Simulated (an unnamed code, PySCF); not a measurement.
Species: acetic acid, C2H4O2, net charge 0, singlet state. SMILES: CC(=O)O
Structure (B3LYP-D3(BJ)/def2-TZVP (unnamed code) minimum search):
```xyz
8

C     -0.0002     0.1555     0.0020
O      0.1796     1.3444     0.0215
O     -1.2408    -0.3915    -0.0081
H     -1.8728     0.3444     0.0037
C      1.0672    -0.8999    -0.0128
H      2.0452    -0.4283    -0.0186
H      0.9651    -1.5397     0.8649
H      0.9497    -1.5333    -0.8929
```
Charge 0, spin multiplicity 1.

Wanted: vertical triplet-singlet gap, E(triplet) - E(singlet), in eV. Terms: 6-31G* and kin with 6d, 5d where marked; spin-orbit terms left out; non-relativistic; open shells spin-unrestricted; each state is the SCF solution reached for its charge and spin; no dispersion term unless named. First-principles rows: single points at B3LYP-D3(BJ) geometries (unnamed code). Levels can end on unlike triplets.

| species | coefficient | E at M06-2X/6-31G* (5d) (PySCF), Eh | E at PBE0/def2-TZVPD (unnamed code), Eh |
|---|---|---|---|
| charge 0, triplet | +1 | -228.77361 | -228.73869 |
| charge 0, singlet | -1 | -228.98010 | -228.93260 |

 1 Eh = 27.2114 eV.

**Question.** Work the quantity out at each level.

**Answer.** 
- M06-2X/6-31G* (5d): the sum of coefficient times E is 0.20649 Eh, or 5.619 eV. Result: 5.62 eV.
- PBE0/def2-TZVPD: the sum of coefficient times E is 0.19391 Eh, or 5.277 eV. Result: 5.28 eV.
